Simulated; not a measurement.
Compare A (`C=C1C=C1OC`) with its isomer B (`Cc1ccco1`).

Isolated molecules relaxed with PBE0-D4/def2-TZVP; ΔE leaves out vibrations. CBS: MP2 limit from def2 TZ/QZ plus the TZ coupled-cluster correction, frozen cores. Functionals use def2-TZVPP. B3LYP here is the variant with VWN-RPA as its local correlation; programs differ in this. One conformer a species, not always the lowest.

(1) Which is lower in electronic energy at CCSD(T)/CBS, and by how much? (An estimate is asked.)

(2) Give E(B) − E(A) in kcal/mol with B3LYP-D4, r2SCAN-D4, CCSD(T)/def2-TZVPP, B2PLYP, ωB97M-V, HF/def2-TZVPP, CCSD/def2-TZVPP. (An estimate is asked.)

Largest T1 diagnostic: 0.013.

Results:

(1) The program gave: B, by 74.6 kcal/mol.

(2) The program gave: B3LYP-D4 -71.0, r2SCAN-D4 -72.5, CCSD(T)/def2-TZVPP -74.5, B2PLYP -72.9, ωB97M-V -73.3, HF/def2-TZVPP -68.6, CCSD/def2-TZVPP -73.7. None reverses the order clearly.

The D4 term adds −0.8 kcal/mol with B3LYP and −0.4 kcal/mol with PBE0; it sums over pairs of atoms, weighted by their polarisabilities, and B3LYP, whose exchange is more repulsive, gets the larger term. From PBE to PBE0 (25 % exact exchange), in def2-TZVPP and without D4, E(B) − E(A) moves by −2.0 kcal/mol.

Wall-clock times of runs on species here (12 atoms): PBE0-D4/def2-TZVPP single point (2 runs), 3 to 4 s each on 2 to 4 threads; CCSD(T)/def2-TZVPP single point (2 runs), 7 s to 3.8 min each on 2 to 4 threads, plus one NVIDIA H100 GPU for one of the runs. They ran on AMD EPYC 7R13 or Arm Neoverse V1. The hosts and some GPUs were shared with other jobs. The program was a development build.
